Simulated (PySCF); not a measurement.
# BLYP/cc-pVTZ run of NClO (nitrosyl chloride)

What is the vertical ionisation energy of NClO (nitrosyl chloride) at BLYP/cc-pVTZ? 

The results are computed with PySCF 2.14.0.

1 further run of the same task is left out (set aside as unsound or not needed).

## 1. The system as given

NClO: 3 atoms, total charge 0, spin state singlet. As SMILES, `O=NCl`. The shape is that of a GFN2-xTB optimisation.

Bond lengths: O1–N2 1.163 Å, N2–Cl3 1.793 Å. Angles: O1–N2–Cl3 115.6°.

## 2. A single-point energy at BLYP/cc-pVTZ

Contents of job.py:

```python
from pyscf import gto, dft

molecule = gto.M(
    atom=[
    ('O', (0.995450, -0.326040, 0.512650)),
    ('N', (0.005860, -0.551390, -0.056070)),
    ('Cl', (-1.001310, 0.877440, -0.456580)),
],
    basis='cc-pvtz',
    verbose=3,
    max_memory=1860,
)

mf = dft.RKS(molecule, xc='blyp')
mf.conv_tol = 1e-10
mf.grids.level = 5
mf.kernel()
if not mf.converged:
    mf = mf.newton().run(mf.mo_coeff, mf.mo_occ)

energy = mf.e_tot
print('E = %.10f Eh' % energy)
```

Command:

```
OMP_NUM_THREADS=1 python job.py
```

The program printed:

```text
converged SCF energy = -590.154754360282
E = -590.1547543603 Eh
```

Wall time 9.9 s (1 thread of Arm Neoverse V2, shared host); peak memory 0.45 GiB.

## 3. The doublet cation, same level

Contents of start.xyz:

```xyz
3

O      0.995450    -0.326040     0.512650
N      0.005860    -0.551390    -0.056070
Cl    -1.001310     0.877440    -0.456580
```

Contents of job.py:

```python
from pyscf import gto, dft

mol = gto.Mole()
mol.atom = 'start.xyz'
mol.charge = 1
mol.spin = 1
mol.basis = 'cc-pvtz'
mol.max_memory = 1860
mol.verbose = 3
mol.build()

myscf = dft.UKS(mol, xc='blyp')
myscf.conv_tol = 1e-10
myscf.grids.level = 5
myscf.kernel()
if not myscf.converged:
    myscf = myscf.newton().run(myscf.mo_coeff, myscf.mo_occ)

etot = myscf.e_tot
print('Final energy', etot)
```

Command:

```
OMP_NUM_THREADS=1 python job.py
```

The program printed:

```text
WARN: HOMO -0.26282441344369 >= LUMO -0.262824413443687

converged SCF energy = -589.754237096008  <S^2> = 0.75531144  2S+1 = 2.0053044
Final energy -589.754237096008
```

Wall time 21 s (1 thread of Arm Neoverse V2, shared host); peak memory 0.47 GiB.

## 4. What came out

Level: BLYP/cc-pVTZ.

```
                                          quantity          value
                        singlet NClO: total energy  -590.15475 Eh
                       singlet NClO: dipole moment         0.43 D
                         singlet NClO: HOMO energy       -6.84 eV
                         singlet NClO: LUMO energy       -4.41 eV
                       singlet NClO: HOMO–LUMO gap        2.42 eV
                      doublet cation: total energy  -589.75424 Eh
doublet cation: HOMO energy (highest over α and β)      -15.88 eV
 doublet cation: LUMO energy (lowest over α and β)      -14.98 eV
                              doublet cation: ⟨S²⟩          0.755
vertical ionisation energy (to the doublet cation)      10.899 eV
```

**Reading.** The vertical ionisation energy comes to 10.90 eV (251 kcal/mol). The negative HOMO energy of the first species, 6.84 eV, lies 4.06 eV below that difference.
